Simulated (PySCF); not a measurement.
Gas-phase reaction: 3 C4H6 (cyclic) + C6H6 ⇌ 6 C3H4 (propyne)

Computed with PySCF (xtb for GFN2) and rigid-rotor harmonic-oscillator thermochemistry at 1 bar. The comparison is the NASA 1993 polynomial table, which mixes measured and estimated data. † marks an energy on the PBE0/def2-TZVP geometry and frequencies; other levels use their own. MP2 freezes the core. 6-31G* has spherical d functions here. All species are closed-shell singlets. B3LYP is the form with VWN-RPA correlation. MP2 isn't extrapolated to the basis-set limit. The table's entry may be an old estimate for C4H6 (cyclic) (not checked at source).

```csv
level,"ΔH°(298 K), kJ"
table,554.1
B3LYP/6-31G*,613.7
B3LYP/def2-TZVP†,…
BLYP/def2-TZVP†,…
GFN2-xTB,632.9
M06-2X/def2-TZVP†,…
MP2/def2-TZVPP†,…
PBE0/def2-TZVP,661.7
```

Fill in the missing entries.


- B3LYP/def2-TZVP†, ΔH°(298 K), kJ: 499.8
- BLYP/def2-TZVP†, ΔH°(298 K), kJ: 434.9
- M06-2X/def2-TZVP†, ΔH°(298 K), kJ: 541.6
- MP2/def2-TZVPP†, ΔH°(298 K), kJ: 560.8
